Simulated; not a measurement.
System: rock-salt SrTe. Method: B3LYP (VWN-RPA form) (PAW).

Settings: plane-wave cutoff 520 eV, 8×8×8 k mesh, scalar-relativistic PAW data made under PBE.

Computed at the level's own relaxed cell.

Q: Estimate the elastic constant C44, Voigt–Reuss–Hill bulk modulus, elastic constant C12 and elastic constant C11 that the calculation returns.

A: 
- elastic constant C44 = 16.6 GPa
- Voigt–Reuss–Hill bulk modulus = 31.8 GPa
- elastic constant C12 = 12.4 GPa
- elastic constant C11 = 70.6 GPa

Elastic constants are with the ions relaxed.

Spin–orbit coupling is not included.

Static lattice: no zero-point or thermal effects.
